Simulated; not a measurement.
Consider the formal exchange of groups at a C–O bond: `C/C(O)=C/Cl` + CH₄ → `CC(C)=CCl` + H₂O.

Computed with an electronic-structure code on PBE0-D4/def2-TZVP structures; ΔE is electronic, products minus reactants. CCSD(T)/CBS adds triple-zeta CCSD(T) − MP2 to the extrapolated MP2 energy (def2 sets, frozen cores). This one scheme is used for every species. DFT in def2-TZVPP. B3LYP here is the variant with VWN-RPA as its local correlation; programs differ in this. One conformer a species, not always the lowest.

`C/C(O)=C/Cl`:

Cartesian coordinates in Å:
```
C 0.772 1.069 0.242
C 0.024 -0.135 -0.198
O 0.449 -0.618 -1.380
C -0.968 -0.678 0.509
Cl -1.796 -2.082 -0.067
H 0.675 1.864 -0.502
H 1.836 0.835 0.337
H 0.402 1.432 1.199
H -0.084 -1.397 -1.597
H -1.310 -0.292 1.456
```

CH₄:

```xyz
5

C     0.000    0.000    0.000
H     0.056   -0.849    0.681
H     0.259    0.913    0.536
H    -1.013    0.084   -0.393
H     0.698   -0.148   -0.823
```

`CC(C)=CCl`:

Z-matrix (Å, degrees):
```
C
C 1 1.490
H 1 1.095 2 110.3
H 1 1.095 2 110.3 3 117.5
H 1 1.089 2 112.3 3 -121.2
C 2 1.496 1 116.4 3 -58.7
C 2 1.328 1 124.4 3 121.3
H 6 1.091 2 112.1 1 -180.0
H 6 1.095 2 110.6 1 -59.0
H 6 1.095 2 110.6 1 59.0
Cl 7 1.726 2 124.8 1 -0.0
H 7 1.082 2 122.6 1 180.0
```

H₂O:

```xyz
3

O    -0.208    0.217    0.247
H     0.622   -0.232    0.421
H    -0.414    0.014   -0.668
```

```csv
level,ΔE (kJ/mol),difference from CCSD(T)/CBS
B3LYP-D4,0.1,13.5
ωB97X-V,-0.1,13.3
ωB97M-V,-2.1,11.3
B2PLYP,-1.3,12.1
PBE0,0.9,14.3
CCSD(T)/def2-TZVPP,-9.5,3.9
HF/def2-QZVPP,0.2,13.6
SCS-MP2/def2-QZVPP,-13.7,-0.3
HF/CBS(def2),0.2,13.6
MP2/CBS(def2),-18.0,-4.6
CCSD(T)/CBS,-13.4,0
```

Largest T1 diagnostic among the species: 0.012.

From PBE to PBE0 (25 % exact exchange), in def2-TZVPP and without D4, ΔE moves by −4.4 kJ/mol. In def2-TZVPP, CCSD(T) changes the Hartree–Fock value by −10.3 kJ/mol (the triples alone add +0.5 kJ/mol) and MP2 changes it by −14.9 kJ/mol.

CCSD(T)/CBS has its own doubt, a few kJ/mol and more with outer-core shells, so smaller differences from it don't rank the levels.

Wall times of runs on species here (3 to 12 atoms): B97M-V/def2-TZVPP single point (3 runs), 0.55 to 4.4 s each on 2 to 4 threads; B3LYP-D4/def2-TZVPP single point (4 runs), 0.25 to 4.4 s each on 2 to 4 threads; wB97X-V/def2-TZVPP single point (4 runs), 0.5 to 7 s each on 2 to 4 threads; CCSD(T)/def2-QZVPP single point (2 runs), 1.4 to 4.8 s each on 2 threads; PBE0-D4/def2-TZVP relaxation (4 runs), 0.8 to 23 s each on 2 to 4 threads; MP2/def2-QZVPP single point (2 runs), 15 to 25 s each on 4 threads. They ran on Arm Neoverse V2 or Intel Xeon 6975P-C (where recorded). Some hosts were shared with other jobs. The program was a development build.
